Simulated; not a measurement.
For 1T (CdI2-type) TaS2 (undistorted form, which takes a superstructure on cooling), PBE+SOC (PAW) gives:

| Property | Value |
|---|---|
| lattice constant a | 3.377 Å |
| lattice parameter c | 6.830 Å |

Question: What does PBE0 (plane waves, PAW) give for the same quantities?

Answer: 
- lattice constant a: 3.355 Å (slightly shorter)
- lattice parameter c: 6.537 Å (clearly shorter)

Unless a cell is named, each level is at its own relaxed cell (PBE+SOC 22.49, PBE0 21.24 Å³/atom).

Levels without +SOC leave out spin–orbit coupling, which shifts energies and cells of such heavy elements.

Caveats: for a layered or molecular solid the relaxed cell lies over 5 % above the published volume, where the minimum can be shallow (PBE+SOC, PBE0); the cell comes from a level without a dispersion term, which matters for the spacing of layers, chains or molecules (PBE+SOC, PBE0). The program's density-functional and Hartree–Fock values are scalar-relativistic unless marked +SOC, with PAW data made under PBE.

The program is an electronic-structure code.
